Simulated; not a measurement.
The input, for the program:

```yaml
crystal:
  periodic: [false, false, false]
  atoms:
    - {symbol: C, position_ang: [0.000000, 0.000000, 0.000000]}
    - {symbol: H, position_ang: [1.093152, 0.013897, -0.000233]}
    - {symbol: H, position_ang: [-0.558612, 0.939744, -0.002802]}
    - {symbol: H, position_ang: [-0.534540, -0.953642, 0.003036]}
basis:
  gaussian: {orbitals: def2-SVP}
total_charge: 1
magnetization: {spin_polarized: false, initial_magnetization: 2}
correlation: {active_space: {window: {electrons: 2, orbitals: 10}}}
```

```sh
$ dft run in.yaml --threads 1 --pin off --events-out ev --progress --plain --max-ram 2393MiB
```

Log:

```
306 factors; integrals over basis functions are off by at most 1.3e-3 eV
mean field evaluation 1: about -1060.9503 eV, gradient 1.5e1 eV
mean field evaluation 2: about -1060.9508 eV, gradient 1.5e1 eV
mean field evaluation 4: about -1061.6374 eV, gradient 8.2e-1 eV
mean field evaluation 8: about -1061.6396 eV, gradient 9.4e-5 eV
mean field evaluation 16: about -1061.7080 eV, gradient 7.4e-2 eV
mean field evaluation 32: about -1061.7081 eV, gradient 8.0e-3 eV
mean field evaluation 64: about -1061.6396 eV, gradient 7.4e-7 eV
mean field -1061.70807156 eV, -39.0170519784 hartree, gradient 2.3e-6 eV, S^2 2.000000; 7 other end points of the search recorded, 0 dependent functions left out
reference -1061.70807156 eV, -39.0170519784 hartree; 5, 3 occupied and 24, 26 virtual orbitals, 306 factors
state -1061.88619204 eV, -39.0235977851 hartree
Total energy: -1061.88619204 eV, -39.0235977851 hartree
```

Natural occupations: 0.9971 0.9971 0.0017 0.0017 0.0010 0.0010 0.0002 0.0002 0.0000 0.0000.

Ran on 1 thread of AMD EPYC 7B13, shared host: 4 s wall, 0.18 GiB peak host memory.
